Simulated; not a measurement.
Trial structure: C3H4 (intended: SMILES C1=CC1), all coordinates scaled by 1.40.

```xyz
7

C     -0.6713     1.0416     0.0998
C     -0.7598    -0.9818    -0.0653
C      0.9576    -0.0400    -0.0231
H     -1.3591     2.3891     0.2252
H     -1.5627    -2.2671    -0.1547
H      1.7257    -0.1831     1.3192
H      1.6695     0.0413    -1.4010
```
Charge 0, spin multiplicity 1.

Method: PBE/def2-TZVP, restricted as run.

After 10 energy evaluations the energy has fallen by 13.58 eV and the intended bonds are there. Against the start: Newly counted as bonds: C1–C2 (2.03 → 1.30 Å), C1–C3 (1.96 → 1.51 Å), C1–H4 (1.52 → 1.08 Å), C2–C3 (1.96 → 1.51 Å), C2–H5 (1.52 → 1.08 Å), C3–H6 (1.55 → 1.10 Å), C3–H7 (1.55 → 1.10 Å). The end point (C2v): minimum.

Final geometry:
```xyz
7

C     -0.5710     0.6713     0.0672
C     -0.6275    -0.6212    -0.0382
C      0.7628    -0.0319    -0.0184
H     -1.0757     1.6264     0.1564
H     -1.2138    -1.5308    -0.1012
H      1.3815    -0.1325     0.8829
H      1.3436     0.0186    -0.9486
```

Another start of this set ends 0.84 eV lower at this level (C#CC; C3v). Bonds are judged by distance (1.2 times the sum of covalent radii, 1.32 for bridging hydrogen, 1.5 where pieces are held stiffly; atoms across a flat four-ring of two O, N, S or halogen bridges, and doubly bridged s-block atoms, are not joined).

The first relaxation and Hessian took roughly 60 core-seconds.
